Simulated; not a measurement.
C6H8 can be A, `CC=C=C=CC`, or B, `CC1=CCC=C1`.

Computed with an electronic-structure code on PBE0-D4/def2-TZVP structures; ΔE is electronic, products minus reactants. CCSD(T)/CBS is the MP2 limit (def2-TZVPP, def2-QZVPP) plus CCSD(T) − MP2 in def2-TZVPP, frozen cores. DFT in def2-TZVPP.

(1) Which is lower in electronic energy at CCSD(T)/CBS, and by how much? (An estimate is asked.)

(2) Give E(B) − E(A) in kcal/mol with ωB97M-V, B2PLYP, r2SCAN-D4, PBE0-D4, HF/def2-TZVPP, PBE-D4, CCSD(T)/def2-TZVPP. (An estimate is asked.)

Largest T1 diagnostic: 0.013.

Answers

(1) The calculation gave: B, by 39.8 kcal/mol.

(2) The program gave: ωB97M-V -40.4, B2PLYP -35.1, r2SCAN-D4 -35.3, PBE0-D4 -40.0, HF/def2-TZVPP -37.8, PBE-D4 -34.6, CCSD(T)/def2-TZVPP -39.5. None reverses the order clearly.

From PBE to PBE0 (25 % exact exchange), in def2-TZVPP and without D4, E(B) − E(A) moves by −5.7 kcal/mol. In def2-TZVPP, CCSD(T) changes the Hartree–Fock value by −1.8 kcal/mol (the triples alone add +0.6 kcal/mol) and MP2 changes it by −5.2 kcal/mol.

Wall-clock time of a run on species here: PBE0-D4/def2-TZVP vibrational analysis, 2.2 min. It ran on one NVIDIA H100 GPU, with 2 threads (processor not recorded). Shared GPU; development build.
